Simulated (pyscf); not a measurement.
F–N(F)–F + F–SiH₂–F -> hydrogen fluoride (HF) + F–N(F)–SiH(F)–F, a four-centre exchange (singlet surface; F–N, H–Si broken, F–H, N–Si formed). Optimised with ωB97X-D3(BJ)/def2-SVP in PySCF. Energies in eV from the separated reactants.

Small-basis levels: PySCF, no dispersion term, spherical d functions. AM1 to PM7: differences of heats of formation from MOPAC. GFN2-xTB: tblite.

```json
[
 {"level": "MP2/6-31G*", "barrier": "?", "reaction energy": "-1.92"},
 {"level": "PBE/6-31G*", "barrier": "2.26", "reaction energy": "-1.33"},
 {"level": "B3LYP/6-31G*", "barrier": "2.96", "reaction energy": "-1.55"},
 {"level": "PBE/def2-SVP", "barrier": "2.12", "reaction energy": "-1.55"},
 {"level": "GFN2-xTB", "barrier": "?", "reaction energy": "-0.83"},
 {"level": "PM6", "barrier": "3.50", "reaction energy": "-1.81"},
 {"level": "PM7", "barrier": "4.31", "reaction energy": "-2.45"},
 {"level": "ωB97M-D3(BJ)/def2-TZVP", "barrier": "?", "reaction energy": "-2.05"}
]
```

Fill in the missing entries.


- MP2/6-31G*, barrier: 3.59
- GFN2-xTB, barrier: 3.26
- ωB97M-D3(BJ)/def2-TZVP, barrier: 3.34

Against the last row the barrier runs from -1.22 (PBE/def2-SVP) to +0.97 eV (PM7). ωB97M-D3(BJ)/def2-TZVP has limits of its own. The same reactants have a lower exit, to F• + F–N•–F + F–SiH₂–F (no saddle counted: cutting one bond costs +2.56 eV at ωB97M-D3(BJ), against +3.34 eV here). F–N(F)–SiH(F)–F lies 4.15 eV over its isomer F–NH–Si(F)(F)–F (electronic energy, ωB97M-D3(BJ)). This is the saddle that the search found; another between the same sides may lie lower. One closed-shell reference is unstable to symmetry breaking; treat the single-reference values with care.
